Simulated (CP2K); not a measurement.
# PH (SMILES [PH]) at PM6

Aim: the vertical ionisation energy of PH at PM6, from 2 runs. 

The calculation is run with CP2K 2026.2.

8 further runs of the same task are left out: 4 that didn't finish, 4 set aside as unsound or not needed.

## 1. The structure to begin with

PH has 2 atoms, charge 0, and is taken as a triplet. SMILES: `[PH]`. The coordinates come from a PBE0-D4/def2-TZVP relaxation.

Bond lengths: P1–H2 1.428 Å.

## 2. The energy at PM6

File job.inp:

```
&GLOBAL
    PROJECT job
    RUN_TYPE ENERGY
    PRINT_LEVEL MEDIUM
&END GLOBAL

&FORCE_EVAL
    METHOD Quickstep
    &DFT
        MULTIPLICITY 3
        UKS T
        &QS
            METHOD PM6
            EPS_DEFAULT 1.0E-10
            &SE
                &COULOMB
                    CUTOFF [angstrom] 50
                    RC_RANGE [angstrom] 0
                &END COULOMB
                &EXCHANGE
                    CUTOFF [angstrom] 50
                    RC_RANGE [angstrom] 0
                &END EXCHANGE
            &END SE
        &END QS
        &POISSON
            PERIODIC NONE
            POISSON_SOLVER ANALYTIC
        &END POISSON
        &SCF
            SCF_GUESS ATOMIC
            EPS_SCF 1.0E-06
            MAX_SCF 100
            ADDED_MOS 4
            &DIAGONALIZATION
                ALGORITHM STANDARD
            &END DIAGONALIZATION
            &MIXING
                METHOD DIRECT_P_MIXING
                ALPHA 0.4
            &END MIXING
        &END SCF
        &PRINT
            &MOMENTS
                PERIODIC F
                REFERENCE COM
                MAX_MOMENT 1
            &END MOMENTS
            &MO ON
                ENERGIES T
                OCCUPATION_NUMBERS T
                NDIGITS 6
                &EACH
                    QS_SCF 0
                &END EACH
                ADD_LAST NUMERIC
            &END MO
            &HIRSHFELD OFF
            &END HIRSHFELD
        &END PRINT
    &END DFT
    &SUBSYS
        &CELL
            ABC 12 12 13.4
            PERIODIC NONE
        &END CELL
        &COORD
            SCALED T
            P    0.50000000   0.50000000   0.44670560
            H    0.50000000   0.50000000   0.55329440
        &END COORD
    &END SUBSYS
&END FORCE_EVAL
```

On the command line:

```sh
$ OMP_NUM_THREADS=1 cp2k.psmp job.inp > job.out
```

The program printed:

```text
CP2K| version string:                                       CP2K version 2026.2
[...]
 GLOBAL| Method name                                                        CP2K
[...]
 GLOBAL| Run type                                                         ENERGY
[...]
                             - Atoms:                                          2
[...]
                             - Spherical basis functions:                     10
[...]
 Number of electrons:                                                          4
[...]
     1 P_Mix/Diag. 0.40E+00    0.0     0.62500000        -4.6873994133 -4.69E+00
[...]
    15 DIIS/Diag.  0.17E-06    0.0     0.00000042        -5.6581539151 -5.04E-11
  *** SCF run converged in    15 steps ***
  Core-core repulsion energy [eV]:                             42.87910598882416
  Core Hamiltonian energy [eV]:                              -241.00763112694875
  Two-electron integral energy [eV]:                           88.32465407061692
  Electronic energy [eV]:                                    -196.84530409164026
  Total energy [eV]:                                         -153.96619810281609
  Atomic reference energy [eV]:                               156.45127247780539
  Heat of formation [kcal/mol]:                                57.30718103070429
[...]
 SE_DIPOLE| Moment [Debye]         -0.00000000       0.00000000      -1.44257751
 SE_DIPOLE| Derivative [a.u.]       0.00000000       0.00000000       0.00000000
 ENERGY| Total FORCE_EVAL ( QS ) energy [hartree]             -5.658153915083579
[...]
```

Run time: 0.22 s. Hardware: 1 thread of Arm Neoverse V2, shared host.

## 3. The doublet cation

File run.inp:

```
&GLOBAL
  PROJECT_NAME run
  RUN_TYPE ENERGY
  PRINT_LEVEL MEDIUM
&END GLOBAL

&FORCE_EVAL
  METHOD QS
  &DFT
    CHARGE 1
    MULTIPLICITY 2
    UNRESTRICTED_KOHN_SHAM T
    &QS
      METHOD PM6
      EPS_DEFAULT 1.0E-10
      &SE
        &COULOMB
          CUTOFF [angstrom] 50
          RC_RANGE [angstrom] 0
        &END COULOMB
        &EXCHANGE
          CUTOFF [angstrom] 50
          RC_RANGE [angstrom] 0
        &END EXCHANGE
      &END SE
    &END QS
    &POISSON
      PERIODIC NONE
      POISSON_SOLVER ANALYTIC
    &END POISSON
    &SCF
      SCF_GUESS ATOMIC
      EPS_SCF 1.0E-06
      MAX_SCF 100
      ADDED_MOS 4
      &DIAGONALIZATION
        ALGORITHM STANDARD
      &END DIAGONALIZATION
      &MIXING
        METHOD DIRECT_P_MIXING
        ALPHA 0.4
      &END MIXING
    &END SCF
    &PRINT
      &MOMENTS
        PERIODIC F
        REFERENCE COM
        MAX_MOMENT 1
      &END MOMENTS
      &MO ON
        ENERGIES T
        OCCUPATION_NUMBERS T
        NDIGITS 6
        &EACH
          QS_SCF 0
        &END EACH
        ADD_LAST NUMERIC
      &END MO
      &HIRSHFELD OFF
      &END HIRSHFELD
    &END PRINT
  &END DFT
  &SUBSYS
    &CELL
      ABC [angstrom] 12 12 13.4
      PERIODIC NONE
    &END CELL
    &COORD
      SCALED T
      P    0.50000000   0.50000000   0.44670560
      H    0.50000000   0.50000000   0.55329440
    &END COORD
  &END SUBSYS
&END FORCE_EVAL
```

On the command line:

```sh
$ OMP_NUM_THREADS=1 cp2k.psmp -i run.inp > run.out 2>&1
```

The program printed:

```text
CP2K| version string:                                       CP2K version 2026.2
[...]
 GLOBAL| Method name                                                        CP2K
[...]
 GLOBAL| Run type                                                         ENERGY
[...]
                             - Atoms:                                          2
[...]
                             - Spherical basis functions:                     10
[...]
 Number of electrons:                                                          3
[...]
     1 P_Mix/Diag. 0.40E+00    0.0     0.57500000        -6.4187958813 -6.42E+00
[...]
    15 DIIS/Diag.  0.89E-06    0.0     0.00000064        -5.3090691168 -4.91E-11
  *** SCF run converged in    15 steps ***
  Core-core repulsion energy [eV]:                             42.87910598882416
  Core Hamiltonian energy [eV]:                              -201.98417489423812
  Two-electron integral energy [eV]:                           29.27590249215373
  Electronic energy [eV]:                                    -187.34622364816124
  Total energy [eV]:                                         -144.46711765933708
  Atomic reference energy [eV]:                               156.45127247780539
  Heat of formation [kcal/mol]:                               276.36119731221760
[...]
 SE_DIPOLE| Moment [Debye]         -0.00000000       0.00000000      -1.39360622
 SE_DIPOLE| Derivative [a.u.]       0.00000000       0.00000000       0.00000000
 ENERGY| Total FORCE_EVAL ( QS ) energy [hartree]             -5.309069116840570
[...]
```

Run time: 0.22 s. Hardware: 1 thread of Arm Neoverse V2, shared host.

## 4. Outcome

At PM6:

```
                                          quantity           value
                          triplet PH: total energy     -5.65815 Eh
                         triplet PH: dipole moment          1.44 D
    triplet PH: HOMO energy (highest over α and β)        -9.53 eV
     triplet PH: LUMO energy (lowest over α and β)        -0.36 eV
                     triplet PH: heat of formation   57.3 kcal/mol
                      doublet cation: total energy     -5.30907 Eh
doublet cation: HOMO energy (highest over α and β)       -16.76 eV
 doublet cation: LUMO energy (lowest over α and β)        -9.47 eV
                 doublet cation: heat of formation  276.4 kcal/mol
vertical ionisation energy (to the doublet cation)        9.499 eV
```

**Reading.** Removing an electron at fixed nuclei costs 9.50 eV (917 kJ/mol).
